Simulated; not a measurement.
## Counterpoise correction, worked out

The pair of C2H4 (SMILES C=C, atoms 1–6) and C2H6OS (SMILES CS(C)=O, atoms 7–16), both closed shells, in one local arrangement (a lower one may exist), relaxed at PBE0-D4/def2-TZVP:

| atom | x (Å) | y (Å) | z (Å) |
| --- | --- | --- | --- |
| C1 | -0.6429 | -0.0659 | -2.8274 |
| C2 | 0.4290 | 0.6995 | -2.6898 |
| H3 | -1.4635 | -0.0185 | -2.1184 |
| H4 | -0.7510 | -0.7609 | -3.6538 |
| H5 | 1.2455 | 0.6600 | -3.4039 |
| H6 | 0.5224 | 1.3887 | -1.8568 |
| C7 | 0.7461 | -0.9483 | 0.7517 |
| S8 | -0.6143 | 0.2012 | 0.9855 |
| C9 | -0.5880 | 0.1926 | 2.7830 |
| O10 | -0.1261 | 1.5377 | 0.5643 |
| H11 | 0.9068 | -1.0228 | -0.3238 |
| H12 | 1.6374 | -0.5499 | 1.2398 |
| H13 | 0.4775 | -1.9255 | 1.1570 |
| H14 | 0.3995 | 0.5051 | 3.1267 |
| H15 | -0.8385 | -0.8028 | 3.1536 |
| H16 | -1.3398 | 0.9098 | 3.1121 |

Computed with an electronic-structure code (basis: def2-TZVPPD); correlated methods freeze the cores.

CCSD(T) total energies in eV:

| system | geometry | basis functions | energy |
| --- | --- | --- | --- |
| pair | pair | all | -17169.33467 |
| C2H4 | as in the pair | all (partner as ghosts) | -2134.50877 |
| C2H6OS | as in the pair | all (partner as ghosts) | -15034.71117 |
| C2H4 | as in the pair | its own | -2134.49544 |
| C2H6OS | as in the pair | its own | -15034.69314 |
| C2H4 | free (PBE0-D4 minimum) | its own | -2134.49517 |
| C2H6OS | free (PBE0-D4 minimum) | its own | -15034.69265 |

Question: Work out the interaction energy with and without the counterpoise correction, the superposition error, and the binding energy from the relaxed fragments.

Answer: Without correction: -17169.33467 − (-2134.49544) − (-15034.69314) = -0.14609 eV.
With correction (each fragment in the whole basis): -17169.33467 − (-2134.50877) − (-15034.71117) = -0.11473 eV = -2.65 kcal/mol.
The superposition error is the difference, 0.03136 eV, 21 % of the uncorrected value: each fragment borrows its partner's functions.
Deformation from the free shapes: -0.00027 eV for C2H4 and -0.00049 eV for C2H6OS (a small negative value is possible, since the free shapes are minima of another method).
Binding energy from relaxed fragments: -0.11473 + (-0.00027) + (-0.00049) = -0.11549 eV = -2.66 kcal/mol (electronic, without zero-point energy; negative means bound). For comparison, the corrected interaction energy by CCSD(T) at an estimated basis limit (MP2 extrapolated from triple and quadruple zeta, plus CCSD(T) − MP2 in triple zeta) is -0.129 eV; triple zeta with the correction binds less.

T1 diagnostic: at most 0.015.

For scale, one of the runs: CCSD(T)/def2-TZVPPD, 409 basis functions, launched by `dft run in.yaml --threads 2 --pin off --events-out ev --progress --plain --max-ram 20480MiB --backend cuda --devices 0, --max-vram 18GiB`. The run took 14 s on 2 CPU threads of an AMD EPYC 7R13 and a share of one NVIDIA H100 (shared host), with 0.97 GiB of host memory at its peak.
